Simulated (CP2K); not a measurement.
# OH (SMILES [OH]) at UPBE/aug-cc-pVTZ

Aim: the vertical doublet–quartet gap of OH at UPBE/aug-cc-pVTZ, from 2 runs. 

Program for the calculation: CP2K 2026.2.

1 further run of the same task is left out (set aside as unsound or not needed).

### Step 1. The structure to begin with

The species is OH (2 atoms), meant as a doublet with charge 0. SMILES: `[OH]`. The shape is that of a PBE0-D4/def2-TZVP optimisation.

Bond lengths: O1–H2 0.973 Å.

### Step 2. A single-point energy at UPBE/aug-cc-pVTZ

job.inp reads:

```
&FORCE_EVAL
  METHOD Quickstep
  &DFT
    BASIS_SET_FILE_NAME ./aug_cc_pvtz.basis
    POTENTIAL_FILE_NAME POTENTIAL
    MULTIPLICITY 2
    LSD T
    &QS
      METHOD GAPW
      EPS_DEFAULT 1.0E-10
    &END QS
    &MGRID
      CUTOFF 280
      REL_CUTOFF 50
      NGRIDS 4
    &END MGRID
    &POISSON
      PERIODIC NONE
      POISSON_SOLVER WAVELET
    &END POISSON
    &SCF
      SCF_GUESS ATOMIC
      EPS_SCF 1.0E-06
      MAX_SCF 50
      &OT
        MINIMIZER DIIS
        PRECONDITIONER FULL_SINGLE_INVERSE
      &END OT
      &OUTER_SCF
        EPS_SCF 1.0E-06
        MAX_SCF 5
      &END OUTER_SCF
    &END SCF
    &XC
      &XC_FUNCTIONAL
        &GGA_X_PBE
        &END GGA_X_PBE
        &GGA_C_PBE
        &END GGA_C_PBE
      &END XC_FUNCTIONAL
    &END XC
    &PRINT
      &MOMENTS
        PERIODIC F
        REFERENCE COM
        MAX_MOMENT 1
      &END MOMENTS
      &MO_CUBES
        NLUMO 1
        NHOMO -1
        WRITE_CUBE F
      &END MO_CUBES
      &LOWDIN ON
      &END LOWDIN
      &HIRSHFELD OFF
      &END HIRSHFELD
    &END PRINT
  &END DFT
  &SUBSYS
    &CELL
      ABC 12.4 12.4 12.4
      PERIODIC NONE
    &END CELL
    &COORD
      O      0.415880    -0.133150     0.214550
      H     -0.415880     0.133150    -0.214550
    &END COORD
    &TOPOLOGY
      &CENTER_COORDINATES
      &END CENTER_COORDINATES
    &END TOPOLOGY
    &KIND O
      BASIS_SET aug-cc-pVTZ
      POTENTIAL ALL
      LEBEDEV_GRID 194
      RADIAL_GRID 100
    &END KIND
    &KIND H
      BASIS_SET aug-cc-pVTZ
      POTENTIAL ALL
      LEBEDEV_GRID 194
      RADIAL_GRID 100
    &END KIND
  &END SUBSYS
&END FORCE_EVAL

&GLOBAL
  PROJECT_NAME job
  RUN_TYPE ENERGY
  PRINT_LEVEL MEDIUM
&END GLOBAL
```

Run with:

```
$ OMP_NUM_THREADS=1 cp2k.psmp -i job.inp > job.out 2>&1
```

Log, shortened:

```text
CP2K| version string:                                       CP2K version 2026.2
[...]
 GLOBAL| Method name                                                        CP2K
[...]
 GLOBAL| Run type                                                         ENERGY
[...]
 DFT| Spin unrestricted (spin-polarized) Kohn-Sham calculation               UKS
 DFT| Multiplicity                                                             2
[...]
 DFT| Charge                                                                   0
[...]
 FUNCTIONAL| GGA_X_PBE:
[...]
 FUNCTIONAL| GGA_C_PBE:
[...]
 QS| Method:                                                                GAPW
[...]
 QS| Density cutoff [a.u.]:                                                140.0
[...]
 QS| Relative density cutoff [a.u.]:                                        25.0
[...]
                             - Atoms:                                          2
[...]
                             - Spherical basis functions:                     69
[...]
 Number of electrons:                                                          5
[...]
     1 OT DIIS     0.80E-01    3.0     0.38376502       -73.1481502574 -7.31E+01
[...]
    32 OT DIIS     0.80E-01    2.3     0.00000099       -75.6824642396 -8.04E-12
  *** SCF run converged in    32 steps ***
[...]
  Overlap energy of the core charge distribution:               0.00000003307886
  Self energy of the core charge distribution:                -74.32059418673794
  Core Hamiltonian energy:                                     -6.05633248199903
  Hartree energy:                                              20.87870017984003
  Exchange-correlation energy:                                 -3.67987755284278
[...]
                     Mulliken Population Analysis
 #  Atom  Element  Kind  Atomic population (alpha,beta) Net charge  Spin moment
       1     O        1         4.617144     3.607975    -0.225119     1.009169
       2     H        2         0.382856     0.392025     0.225119    -0.009169
 # Total charge and spin        5.000000     4.000000    -0.000000     1.000000
[...]
  Dipole moment [Debye]
    X= -0.1365219E+01 Y=  0.4370790E+00 Z= -0.7043180E+00  Total=      1.5971615
[...]
 HOMO - LUMO gap [eV] :    0.924292
 ENERGY| Total FORCE_EVAL ( QS ) energy [hartree]            -75.682464239628771
[...]
```

It took 5.4 min on 1 thread of Arm Neoverse V2, shared host; peak memory 1.1 GiB.

### Step 3. The quartet at the same level

gas.inp reads:

```
&GLOBAL
  PROJECT_NAME gas
  RUN_TYPE ENERGY
  PRINT_LEVEL MEDIUM
&END

&FORCE_EVAL
  METHOD QUICKSTEP
  &DFT
    BASIS_SET_FILE_NAME ./aug_cc_pvtz.basis
    POTENTIAL_FILE_NAME POTENTIAL
    MULTIPLICITY 4
    LSD T
    &QS
      METHOD GAPW
      EPS_DEFAULT 1.0E-10
    &END
    ! real-space grids
    &MGRID
      CUTOFF 280
      REL_CUTOFF 50
      NGRIDS 4
    &END
    ! isolated system
    &POISSON
      PERIODIC NONE
      POISSON_SOLVER WAVELET
    &END
    ! self-consistent field
    &SCF
      SCF_GUESS ATOMIC
      EPS_SCF 1.0E-06
      MAX_SCF 40
      &OT
        MINIMIZER CG
        PRECONDITIONER FULL_SINGLE_INVERSE
      &END
      &OUTER_SCF
        EPS_SCF 1.0E-06
        MAX_SCF 8
      &END
    &END
    ! exchange and correlation
    &XC
      &XC_FUNCTIONAL
        &GGA_X_PBE
        &END
        &GGA_C_PBE
        &END
      &END
    &END
    &PRINT
      &MOMENTS
        PERIODIC F
        REFERENCE COM
        MAX_MOMENT 1
      &END
      &MO_CUBES
        NLUMO 1
        NHOMO -1
        WRITE_CUBE F
      &END
      &LOWDIN ON
      &END
      &HIRSHFELD OFF
      &END
    &END
  &END
  &SUBSYS
    &CELL
      ABC 12.4 12.4 12.4
      PERIODIC NONE
    &END
    &COORD
      O      0.415880    -0.133150     0.214550
      H     -0.415880     0.133150    -0.214550
    &END
    &TOPOLOGY
      &CENTER_COORDINATES
      &END
    &END
    &KIND O
      BASIS_SET aug-cc-pVTZ
      POTENTIAL ALL
      LEBEDEV_GRID 194
      RADIAL_GRID 100
    &END
    &KIND H
      BASIS_SET aug-cc-pVTZ
      POTENTIAL ALL
      LEBEDEV_GRID 194
      RADIAL_GRID 100
    &END
  &END
&END
```

Run with:

```
$ OMP_NUM_THREADS=1 cp2k.psmp gas.inp > gas.out
```

Log, shortened:

```text
CP2K| version string:                                       CP2K version 2026.2
[...]
 GLOBAL| Method name                                                        CP2K
[...]
 GLOBAL| Run type                                                         ENERGY
[...]
 DFT| Spin unrestricted (spin-polarized) Kohn-Sham calculation               UKS
 DFT| Multiplicity                                                             4
[...]
 DFT| Charge                                                                   0
[...]
 FUNCTIONAL| GGA_X_PBE:
[...]
 FUNCTIONAL| GGA_C_PBE:
[...]
 QS| Method:                                                                GAPW
[...]
 QS| Density cutoff [a.u.]:                                                140.0
[...]
 QS| Relative density cutoff [a.u.]:                                        25.0
[...]
                             - Atoms:                                          2
[...]
                             - Spherical basis functions:                     69
[...]
 Number of electrons:                                                          6
[...]
     1 OT CG       0.80E-01    2.9     0.41492628       -65.8343648693 -6.58E+01
[...]
    18 OT CG       0.80E-02    2.7     0.00000066       -75.4052526211 -6.34E-12
  *** SCF run converged in    18 steps ***
[...]
  Overlap energy of the core charge distribution:               0.00000003307886
  Self energy of the core charge distribution:                -74.32059418673794
  Core Hamiltonian energy:                                     -6.23588537734179
  Hartree energy:                                              21.27646296162760
  Exchange-correlation energy:                                 -3.56551174794826
[...]
                     Mulliken Population Analysis
 #  Atom  Element  Kind  Atomic population (alpha,beta) Net charge  Spin moment
       1     O        1         4.861143     2.731796     0.407061     2.129347
       2     H        2         1.138857     0.268204    -0.407061     0.870653
 # Total charge and spin        6.000000     3.000000    -0.000000     3.000000
[...]
  Dipole moment [Debye]
    X=  0.2330384E+01 Y= -0.7460934E+00 Z=  0.1202247E+01  Total=      2.7263051
[...]
 HOMO - LUMO gap [eV] :    4.437620
 ENERGY| Total FORCE_EVAL ( QS ) energy [hartree]            -75.405252621132178
[...]
```

It took 9.6 min on 1 thread of Arm Neoverse V2, shared host; peak memory 1.1 GiB.

### Step 4. Summary of results

At UPBE/aug-cc-pVTZ:

```
                                        quantity         value
                           doublet: total energy  -75.68246 Eh
                          doublet: dipole moment        1.60 D
     doublet: HOMO energy (highest over α and β)      -7.38 eV
      doublet: LUMO energy (lowest over α and β)      -6.46 eV
                                   doublet: ⟨S²⟩         0.752
                           quartet: total energy  -75.40525 Eh
                          quartet: dipole moment        2.73 D
     quartet: HOMO energy (highest over α and β)      -2.77 eV
                                   quartet: ⟨S²⟩         3.752
vertical energy of the quartet above the doublet      7.543 eV
```

What this shows: At this shape the quartet lies 7.54 eV (728 kJ/mol) above the doublet.
